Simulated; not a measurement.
Job for the program: R-wB97X-V/def2-TZVPPD on CH2O (SMILES C=O) with ghost functions, monomers drawn apart or pushed together. Files ending in .json are basis or fitting sets from the Basis Set Exchange.

Input:
```yaml
crystal:
  periodic: [false, false, false]
  atoms:
    - {symbol: C, position_ang: [0.26037102, -1.65928465, 4.93039251]}
    - {symbol: O, position_ang: [0.97273576, -1.36527635, 3.99175004]}
    - {symbol: H, position_ang: [-0.80812291, -1.40800778, 4.92408594]}
    - {symbol: H, position_ang: [0.68880257, -2.18144335, 5.79370544]}
basis:
  gaussian:
    orbitals: def2-TZVPPD.json
    ghost_atoms:
      - {symbol: Al, position_ang: [0.15416424, 0.33256906, 0.90957960]}
      - {symbol: H, position_ang: [1.05861000, 1.63455962, 1.00343385]}
      - {symbol: H, position_ang: [-1.37151095, 0.45401939, 1.38497158]}
      - {symbol: H, position_ang: [0.49958353, -0.77486270, -0.17499274]}
hamiltonian:
  xc: {name: wB97X-V}
scf: {lower_state_search: off}
```

The head of its log:

```
WARN dft: RAYON_NUM_THREADS=1 ignored (pool sized by the plan → 1); use --threads N
Functional definition: wB97X-V
these checks for a lower state are left out or cut short: stability, starts, cluster_reference, orbital_swaps, neighbouring_geometries, increment
integrals: 0.13 GiB planned
929 factors; their error is unknown
integrals: 0.16 GiB planned
310 factors; integrals over basis functions are off by at most 4.0e-5 eV
mean field: 1.03 GiB planned
mean field evaluation 1: about -3113.4107 eV, gradient 3.9e1 eV
mean field evaluation 2: about -3111.4296 eV, gradient 5.4e1 eV
```

Task: Give the final energy of this run.

Result: -114.5112 hartree.
